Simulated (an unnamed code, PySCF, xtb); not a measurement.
Breaking the O1–O2 bond in H2O2 (SMILES OO) (multiplicity 1 held, fragments rigid). Energies count from the point at 1.450 Å.
Geometry at that point (charge 0, multiplicity 1):
```xyz
4

O     -0.6156    -0.0579     0.3832
O      0.6156    -0.0543    -0.3836
H     -1.1925     0.4490    -0.2061
H      1.1921     0.4484     0.2096
```

```tsv
level	energy at R = 4.641 Å (kcal/mol)	cost
GFN2-xTB	121.13	-
R-HF/3-21G	215.44	-
R-HF/6-31G*	206.50	-
R-HF/cc-pVTZ	202.77	-
U-HF/cc-pVTZ	-2.06	-
R-PBE/cc-pVTZ	104.31	×1
U-PBE/cc-pVTZ	64.32	-
R-B3LYP/cc-pVTZ	122.45	×0.6
U-B3LYP/cc-pVTZ	52.18	-
R-wB97X-V/cc-pVTZ	164.19	×1
U-wB97X-V/cc-pVTZ	55.13	-
U-MP2/cc-pVTZ	59.27	-
U-SCS-MP2/cc-pVTZ	55.38	-
U-CCSD/cc-pVTZ	46.69	-
R-CCSD(T)/cc-pVTZ	28.78	×3
U-CCSD(T)/cc-pVTZ	51.90	-
CASSCF(6,4)/cc-pVTZ	32.99	-
FIC-NEVPT4(SD) on CASSCF(6,4)/cc-pVTZ	51.06	-
FIC-MRCISD on CASSCF(6,4)/cc-pVTZ	47.92	-
FIC-MRCISD+Q on CASSCF(6,4)/cc-pVTZ	49.98	-
```

The rows run from -2.06 (U-HF/cc-pVTZ) to 215.44 kcal/mol (R-HF/3-21G). The 3 U-functionals in cc-pVTZ without D3 or D4 span 12.14, from U-B3LYP to U-PBE. R-CCSD(T) ends at 28.78 kcal/mol, far below U-CCSD(T) (51.90) and FIC-MRCISD+Q (49.98): on a closed-shell reference its curve turns over as the bond breaks, which is a failure of the method and not the bond's true energy.

Restricted levels (R-, RO-) in cc, def2 and unpolarised 6-31G sets keep to the state of the molecule at rest. Unrestricted levels (U-) break spin symmetry where that is lower. Active spaces are followed from a long bond inwards. Curves can end on different states.

Cores are frozen in the correlated methods. Rows in 3-21G, 6-31G* carry no dispersion term and start afresh at each structure (6-31G* with six Cartesian d functions).

Doubts at one or more of the structures used: a restricted determinant that unrestricted orbitals would lower (R-HF/3-21G, R-HF/6-31G*, R-HF/cc-pVTZ, R-PBE/cc-pVTZ, R-B3LYP/cc-pVTZ, R-wB97X-V/cc-pVTZ, R-CCSD(T)/cc-pVTZ); a spin-contaminated determinant (U-HF/cc-pVTZ, U-PBE/cc-pVTZ, U-B3LYP/cc-pVTZ, U-wB97X-V/cc-pVTZ, U-MP2/cc-pVTZ, U-SCS-MP2/cc-pVTZ, U-CCSD/cc-pVTZ, U-CCSD(T)/cc-pVTZ); other coupled-cluster roots lie near (R-CCSD(T)/cc-pVTZ); active orbitals that take no part (CASSCF(6,4)/cc-pVTZ, FIC-NEVPT4(SD) on CASSCF(6,4)/cc-pVTZ, FIC-MRCISD on CASSCF(6,4)/cc-pVTZ, FIC-MRCISD+Q on CASSCF(6,4)/cc-pVTZ).

Run with the unnamed code (Gaussian orbitals); PySCF for 3-21G rows, 6-31G* rows; xtb for the GFN methods.  The GFN methods have no spin term and hold the electronic entropy of 300 K.

Costs are rough ratios of core time to R-PBE/cc-pVTZ (about 2.5 s over the structures, on one shared machine); a dash marks a level with no comparable run of its own.

The unnamed code is a program for electronic structure.
